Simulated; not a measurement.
```yaml
crystal:
  periodic: [false, false, false]
  atoms:
    - {symbol: C, position_ang: [-0.429800, 0.871182, -0.025796]}
    - {symbol: C, position_ang: [0.234373, -0.366562, 0.450550]}
    - {symbol: C, position_ang: [0.627465, -1.381149, -0.399802]}
    - {symbol: N, position_ang: [0.955605, -2.231788, -1.124445]}
    - {symbol: H, position_ang: [0.156043, 1.754313, 0.251829]}
    - {symbol: H, position_ang: [-1.411529, 0.987944, 0.446141]}
    - {symbol: H, position_ang: [-0.562410, 0.868558, -1.106720]}
    - {symbol: H, position_ang: [0.430243, -0.502497, 1.508233]}
basis:
  gaussian: {orbitals: def2-SVPD}
magnetization: {spin_polarized: true, initial_magnetization: 1}
hamiltonian: {xc: {name: HF}}
correlation: {active_space: {window: {electrons: 2, orbitals: 1}}}
accuracy: high
scf: {lower_state_search: off}
output: {forces: true}
```

```sh
$ dft run in.yaml --threads 2 --pin off --events-out ev --progress --plain --max-ram 31744MiB --backend cpu
```

How does the program answer? (An estimate is asked.)

The program gave: The input was rejected before any iteration.
```
Error: invalid value for `correlation.active_space`: it starts from restricted Hartree–Fock orbitals; set hamiltonian.xc: hf without magnetization.spin_polarized
```
